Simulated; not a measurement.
The input, for the program:

```yaml
crystal:
  periodic: [false, false, false]
  atoms:
    - {symbol: Al, position_ang: [0.058135, 0.092227, 1.881599]}
    - {symbol: As, position_ang: [0.016062, -0.047512, -0.695616]}
    - {symbol: H, position_ang: [-1.091638, 1.087023, 1.230058]}
    - {symbol: H, position_ang: [-0.486338, -1.297543, 2.448035]}
    - {symbol: H, position_ang: [0.248803, 1.377499, -1.155199]}
    - {symbol: H, position_ang: [-1.420944, -0.104175, -1.185263]}
basis:
  gaussian: {orbitals: 6-31G}
total_charge: 1
magnetization: {spin_polarized: false, initial_magnetization: 3}
correlation: {method: sc_nevpt2, electrons: outside_noble_gas, active_space: {window: {electrons: 3, orbitals: 6}, states: [{multiplicity: 4, weights: [1, 1]}]}}
```

```sh
$ dft run in.yaml --threads 1 --pin off --events-out ev --progress --plain --max-ram 2393MiB
```

Output:

```
942 factors; integrals over basis functions are off by at most 2.1e-7 eV
mean field evaluation 1: about -67417.0975 eV, gradient 1.1e1 eV
mean field evaluation 2: about -67417.1075 eV, gradient 1.1e1 eV
mean field evaluation 4: about -67418.4205 eV, gradient 2.8e0 eV
mean field evaluation 8: about -67418.6085 eV, gradient 8.0e-1 eV
mean field evaluation 16: about -67418.6282 eV, gradient 5.9e-5 eV
mean field evaluation 32: about -67418.9402 eV, gradient 3.0e-2 eV
mean field -67418.94019756 eV, -2477.6003540613 hartree, gradient 2.9e-6 eV, S^2 3.750000; 3 other end points of the search recorded, 0 dependent functions left out
reference -67418.94019756 eV, -2477.6003540613 hartree; 26, 23 occupied and 24, 27 virtual orbitals, 942 factors
state -67418.90282575 eV, -2477.5989806726 hartree
state -67414.78902729 eV, -2477.4478013678 hartree
state -67418.90282575 eV, -2477.5989806726 hartree; corrected -67421.01208337 eV, -2477.6764944605 hartree
state -67414.78902729 eV, -2477.4478013678 hartree; corrected -67416.96191399 eV, -2477.5276534811 hartree
state -67418.60325932 eV, -2477.5879718095 hartree
state -67414.18115088 eV, -2477.4254623216 hartree
state -67418.60325932 eV, -2477.5879718095 hartree; corrected -67420.85808573 eV, -2477.6708351518 hartree
state -67414.18115088 eV, -2477.4254623216 hartree; corrected -67416.44515885 eV, -2477.5086630801 hartree
state -67418.90282575 eV, -2477.5989806726 hartree; corrected -67421.01208337 eV, -2477.6764944605 hartree
state -67414.78902729 eV, -2477.4478013678 hartree; corrected -67416.96191399 eV, -2477.5276534811 hartree
Total energy: -67418.98699868 eV, -2477.6020739708 hartree
```

Natural occupations, averaged over the states: 0.9998 0.9995 0.5001 0.4997 0.0005 0.0003.

The total printed last is the weighted mean of the 2 states, 2.025 eV above the lowest of them, and is no single state's energy. Before any correction even the lowest state lies above the reference determinant, by 0.04 eV, so the averaged orbitals or the space serve it badly.

Ran on 1 thread of Arm Neoverse V2, shared host: 12 s wall, 0.29 GiB peak host memory.
